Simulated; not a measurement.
in.yaml

```yaml
crystal:
  periodic: [false, false, false]
  atoms:
    - {symbol: C, position_ang: [-0.017589, -0.511174, 0.024664]}
    - {symbol: F, position_ang: [-0.018422, 0.131926, -1.116856]}
    - {symbol: F, position_ang: [0.029542, 0.191236, 1.101263]}
basis:
  gaussian: {orbitals: "6-31G*"}
magnetization: {spin_polarized: false, initial_magnetization: 2}
hamiltonian: {xc: {name: PBE}}
correlation: {method: bccd_t, electrons: valence, diis_vectors: 2}
scf: {lower_state_search: off}
```

```sh
$ dft run in.yaml --threads 1 --pin off --events-out ev --progress --plain --max-ram 2393MiB
```

Log:

```
these checks for a lower state are left out or cut short: stability, starts, cluster_reference, orbital_swaps, neighbouring_geometries, increment
396 factors; integrals over basis functions are off by at most 9.7e-4 eV
mean field evaluation 1: about -6458.7843 eV, gradient 1.6e1 eV
mean field evaluation 2: about -6458.7798 eV, gradient 1.6e1 eV
mean field evaluation 4: about -6459.1983 eV, gradient 5.4e0 eV
mean field evaluation 8: about -6459.2578 eV, gradient 2.2e-1 eV
mean field evaluation 16: about -6459.2579 eV, gradient 3.3e-6 eV
mean field -6459.25792212 eV, -237.3733503957 hartree, gradient 3.3e-6 eV, S^2 2.000000; 0 other end points of the search recorded, 0 dependent functions left out
3 core orbitals not correlated: weight in the atoms' cores, before any rotation towards them, 1.000 or more for the frozen orbitals, at most 0.000 for the correlated occupied ones
reference -6437.38617879 eV, -236.5695786536 hartree; 10, 8 occupied and 32, 34 virtual orbitals, 396 factors
second order -12.27525310 eV of doubles, -0.77554417 eV of singles
cycle   1  -12.12557060 eV  change    8.9e-1 eV  update   1.1e-1
cycle   2  -12.52263010 eV  change   -4.0e-1 eV  update   5.1e-2
cycle   3  -12.58954226 eV  change   -6.7e-2 eV  update   7.4e-3
cycle   4  -12.59307415 eV  change   -3.5e-3 eV  update   2.6e-3
cycle   5  -12.59702638 eV  change   -4.0e-3 eV  update   1.1e-3
cycle   6  -12.59543196 eV  change    1.6e-3 eV  update   5.0e-4
cycle   7  -12.59545683 eV  change   -2.5e-5 eV  update   2.7e-4
cycle   8  -12.59511277 eV  change    3.4e-4 eV  update   1.0e-4
cycle   9  -12.59504325 eV  change    7.0e-5 eV  update   5.4e-5
cycle  10  -12.59498909 eV  change    5.4e-5 eV  update   2.4e-5
cycle  11  -12.59499738 eV  change   -8.3e-6 eV  update   1.3e-5
perturbative correction -0.30963193 eV, -0.0113787635 hartree
Total energy: -6450.29080810 eV, -237.0438150335 hartree
Checks for a lower state left out: stability, starts, cluster_reference, orbital_swaps, neighbouring_geometries, increment
```

Ran on 1 thread of Arm Neoverse V2, shared host: 1.6 s wall, 0.14 GiB peak host memory.
